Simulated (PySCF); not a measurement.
Peak assignment

Mapped SMILES: `[CH2:1]=[C:2]=[CH:3]/[CH:4]=[CH:5]/[F:6]`. Each H is labelled by its parent atom.

All values are calculated (PySCF): PBE0/pcSseg-1 with gauge-including orbitals, GFN2-xTB structure. Non-relativistic Hamiltonian, one averaged value for each set of equivalent atoms, one conformer, no solvent.

Referencing at the same level of theory: TMS for 13C (186.93 ppm), 1H (31.72 ppm).

(1) Assign these signals to the numbered atoms. 13C{1H} NMR (computed): δ 226.0, 160.0, 116.6, 92.4, 80.9.

(2) Assign these signals to the numbered atoms. 1H NMR (600 MHz, computed): δ 7.03 (m, 1H), 6.11 (m, 1H), 5.80 (m, 1H), 5.23 (m, 2H).

Answers

(1) 
```tsv
δ (ppm)	atoms	environment	reason
226.0	C2	central carbon of an allene	the central sp carbon of an allene is among the most deshielded carbons of hydrocarbons
160.0	C5	alkene CH	an sp2 carbon of a C=C bond
116.6	C4	alkene CH	–
92.4	C3	terminal carbon of a cumulated C=C=C unit	–
80.9	C1	terminal carbon of a cumulated C=C=C unit	–
```

(2) 
| δ (ppm) | atoms | environment | reason |
| --- | --- | --- | --- |
| 7.03 | H(C5) | hydrogen on an alkene CH | a vinylic proton, deshielded by the sp2 carbon and the C=C anisotropy |
| 6.11 | H(C4) | hydrogen on an alkene CH | – |
| 5.80 | H(C3) | hydrogen on a terminal carbon of a cumulated C=C=C unit | a vinylic proton, deshielded by the sp2 carbon and the C=C anisotropy |
| 5.23 | H(C1) | hydrogen on a terminal carbon of a cumulated C=C=C unit | – |

Splittings by 19F in the carbon and heteronuclear signals aren't shown, as no couplings were computed. Shifts are as computed. Against solution values, carbons near 30 ppm lie about +3 ppm off and those near 130 ppm about +5 ppm (rms about the fit 2.1 ppm; single classes can miss by 10 ppm). Of 1328 compounds with measured shifts, 309 miss one by over three times the rms of a fit or turn the order of signals round; such compounds aren't used in these exercises. Signals without a measured value on file couldn't be tested in this way; 1H shifts scatter by 0.2 ppm about their fit, and single ones miss by 0.5 ppm. Multiplicities follow the n + 1 count of equivalent neighbours, as no J values were calculated; m marks all less simple cases, F and P coupling included.

Timing: the PBE0/pcSseg-1 NMR shielding run behind this (11 atoms in its input) took 13 s (wall time) on one thread of Intel Xeon Platinum 8488C, with a peak memory of 0.59 GiB. The host was shared with other jobs.
